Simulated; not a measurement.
## V₃Fe: from a trial structure to a relaxed crystal

These are results of DFT PBE, scalar-relativistic, plane waves, PAW, not measurements. Cutoff 420 eV, Γ-centred k mesh, Gaussian smearing, collinear spin, first started from parallel moments.

This is the end of a relaxation of cell and atoms.

```yaml
crystal:
  lattice:
    - [3.72734, 0.00000, 0.00000]
    - [0.00000, 3.72734, 0.00000]
    - [0.00000, 0.00000, 3.72734]
  atoms:
    - { symbol: V, position: [0.00000, 0.50000, 0.50000] }
    - { symbol: V, position: [0.50000, 0.00000, 0.50000] }
    - { symbol: V, position: [0.50000, 0.50000, 0.00000] }
    - { symbol: Fe, position: [0.00000, 0.00000, 0.00000] }
```

Energies over the elements count from the elements' standard structures at the same level, with no empirical corrections.

(1) What space group does it have?

(2) What is its formation energy per atom?

(3) Is it a metal?

(4) What net moment does it keep?

## Answers

(1) Pm-3m (No. 221). Conventional cell: a = 3.727 Å. V is coordinated by 4 Fe at 2.64 Å and 8 V at 2.64 Å; Fe has 12 V at 2.64 Å.

(2) 0.15 eV/atom.

(3) Yes, bands cross the Fermi level on the 12×12×12 mesh.

(4) 0.31 μB per atom, with site moments up to 1.30 μB.

The final run used a 12×12×12 mesh on its 4-atom cell and 0.10 eV smearing. For metals, differences of a few meV/atom aren't resolved. The cell came from a trial start, so V₃Fe may not exist in this structure.

Cost: 3 runs of about 2.2 core-minutes in all, on Arm Neoverse V1 (shared hosts).